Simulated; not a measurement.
# Ligand exchange: C3H5F3 + B(OH)O → C3H6F2O + BOF

Gas-phase species: C3H5F3 (1,2,2-trifluoropropane) `CC(F)(F)CF`, singlet; B(OH)O, singlet; C3H6F2O `CC(O)(F)CF`, singlet; BOF (fluoro(oxo)borane) `O=BF`, singlet. The partners trade F for OH: C–F and B–OH bonds give way to C–OH and B–F.

Shapes, held fixed at every level: PBE0-D4/def2-TZVP. Flexible molecules stand in one conformer, not always the lowest. Programs: an electronic-structure code. The zero-point and thermal change to 298 K, harmonic and unscaled (PBE0-D4/def2-TZVP), is +3.8 kJ/mol.

```csv
level,kind,ΔH(298 K) (kJ/mol),less CCSD(T)/CBS estimate
B3LYP-D4/def2-TZVPP,global hybrid,-2.5,+5.8
PBE0-D4/def2-TZVPP,global hybrid,-3.1,+5.2
wB97M-V/def2-TZVPP,range-separated hybrid,-3.5,+4.8
wB97X-V/def2-TZVPP,range-separated hybrid,-3.0,+5.3
B2PLYP/def2-TZVPP,double hybrid,-4.0,+4.3
CCSD/def2-SVP,coupled cluster or CI,-4.6,+3.7
CCSD/def2-TZVPP,coupled cluster or CI,-6.6,+1.7
CCSD(T)/CBS estimate,coupled cluster or CI,-8.3,0.0
```

The highest level, CCSD(T)/CBS estimate, gives ΔH(298 K) = -8.3 kJ/mol; the levels span -8.3 to -2.5. The column of differences is taken from that level and isn't an error. No measured value is set beside it here. The CBS estimate extrapolates MP2 from def2-TZVPP and def2-QZVPP and adds CCSD(T) − MP2 in the triple-zeta set, cores frozen.

Run times: 36 timed runs behind this (inputs of 3 to 12 atoms) needed 0.45 s to 6.1 min of wall time each (median 4.9 s), on 2 to 4 threads of Arm Neoverse V2 (where recorded). Among them: PBE0-D4/def2-TZVPP single point (4 runs), 0.6 to 3.2 s each; CCSD(T)/def2-TZVPP single point (4 runs), 2.2 s to 6.1 min each. This isn't a like-for-like benchmark. Some hosts were shared with other jobs. The program was a development build.
